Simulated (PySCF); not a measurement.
Order these species by their calculated properties.

Species are written as SMILES; each is one conformer at its optimised geometry, gas phase, non-relativistic unless stated; the electronic structure was computed with PySCF and density fitting.

The conformers computed, where there is a choice (atom-mapped SMILES and torsion angles):
- `[CH3:1][C:2]1=[CH:3][SiH2:4][Si@H:5]1[CH2:6][CH2:7][Cl:8]`: Si4–Si5–C6–C7 -96°, Si5–C6–C7–Cl8 54°
- `[CH:1]1=[CH:2][C:3]([c:4]2[cH:5][cH:6][cH:7][cH:8][n:9]2)=[CH:10][SiH2:11]1`: C2–C3–C4–C5 180°
- `[CH:1]#[C:2][CH2:3][CH2:4][Si@:5]1([F:6])[CH2:7][SiH2:8][C:9]1=[O:10]`: C2–C3–C4–Si5 180°, C3–C4–Si5–F6 -64°
- `[SiH3:1][C:2]1=[CH:3][SiH2:4][C@H:5]1[CH2:6][CH2:7][Cl:8]`: Si4–C5–C6–C7 -71°, C5–C6–C7–Cl8 -64°
- `[CH3:1][P:2]([CH2:3][CH2:4][C:5]([F:6])([F:7])[F:8])[C:9]([F:10])([F:11])[F:12]`: C1–P2–C3–C4 170°, P2–C3–C4–C5 168°, C3–C4–C5–F6 58°, C1–P2–C9–F10 65°
- `[CH2:1]=[CH:2][CH2:3][CH+:4][c:5]1[cH:6][cH:7][cH:8][cH:9][cH:10]1`: C1–C2–C3–C4 -91°, C2–C3–C4–C5 -93°, C3–C4–C5–C6 3°
- `[NH2:1][SiH2:2][NH:3][CH2:4][CH:5]([F:6])[F:7]`: N1–Si2–N3–C4 -177°, Si2–N3–C4–C5 -78°, N3–C4–C5–F6 73°, H–N1–Si2–N3 -175°, H–N1–Si2–N3 51°
- `[CH2:1]=[C:2]([F:3])[SiH2:4][NH2:5]`: C1–C2–Si4–N5 -15°, H–N5–Si4–C2 -50°, H–N5–Si4–C2 172°

The conformers of `C=C(C)/C=C/[Si@H]1OCCS1` aren't listed.

Task: Rank by dipole moment, lowest first (PBE0/pcSseg-1 at GFN2-xTB geometries).
A. `CP(CCC(F)(F)F)C(F)(F)F`
B. `CC1=C[SiH2][Si@H]1CCCl`
C. `C1=CC=C(C2=C[SiH2]C=C2)N=C1`
D. `C#CCC[Si@]1(F)C[SiH2]C1=O`
E. `[SiH2]1[C@H](C(=C1)[SiH3])CCCl`

Result: E (1.89 D), C (2.14 D), A (2.32 D), B (2.57 D), D (3.05 D).

Task: Give the two extremes of that set in atomic units.

Result: `[SiH3]C1=C[SiH2][C@H]1CCCl`: 0.74 au; `C#CCC[Si@]1(F)C[SiH2]C1=O`: 1.20 au.

Task: Rank by smallest rotational constant, lowest first (GFN2-xTB).
A. `C=CC[CH+]c1ccccc1`
B. `N[SiH2]NCC(F)F`
C. `Cl[Si]Cl` [singlet]
D. `CC1=C[SiH2][Si@H]1CCCl`
E. `CP(CCC(F)(F)F)C(F)(F)F`
F. `C=C(F)[SiH2]N`
G. `C1=CC(c2ccccn2)=C[SiH2]1`

Result: E (0.358 GHz), G (0.461 GHz), D (0.559 GHz), A (0.743 GHz), B (0.872 GHz), F (2.000 GHz), C (2.411 GHz).

Task: By how much do the two ends of that ranking differ?

Result: By 2.053 GHz, between `Cl[Si]Cl` [singlet state] and `CP(CCC(F)(F)F)C(F)(F)F`.

Task: Rank by HOMO–LUMO gap, lowest first (PBE0/pcSseg-1 at GFN2-xTB geometries).
A. `[Si@H]1(/C=C/C(=C)C)OCCS1`
B. `CC1=C[SiH2][Si@H]1CCCl`
C. `C(F)(F)(F)CCP(C(F)(F)F)C`
D. `[SiH3]C1=C[SiH2][C@H]1CCCl`
E. `C1=CC(c2ccccn2)=C[SiH2]1`

Result: E (4.55 eV), A (5.42 eV), D (6.93 eV), B (7.28 eV), C (8.02 eV).

Task: Give the two extremes of that set in kcal/mol.

Result: `C1=CC(c2ccccn2)=C[SiH2]1`: 105 kcal/mol; `CP(CCC(F)(F)F)C(F)(F)F`: 185 kcal/mol.

Task: Rank by HOMO energy, lowest first (PBE0/pcSseg-1 at GFN2-xTB geometries).
A. `C=CC[CH+]c1ccccc1`
B. `C=C(C)/C=C/[Si@H]1OCCS1`
C. `C(Cl)C[C@H]1C([SiH3])=C[SiH2]1`
D. `CC1=C[SiH2][Si@H]1CCCl`

Result: A (-11.57 eV), C (-7.65 eV), D (-7.47 eV), B (-6.70 eV).

Task: By how much do the two ends of that ranking differ?

Result: By 4.87 eV, between `C=C(C)/C=C/[Si@H]1OCCS1` and `C=CC[CH+]c1ccccc1`.

Timing: 10 timed runs behind this (inputs of 3 to 22 atoms) needed 1.4 s to 3.9 min of wall time each (median 1.8 min), on one thread of various Arm Neoverse and Intel Xeon processors (where recorded). Some hosts were shared with other jobs, which can slow a run.
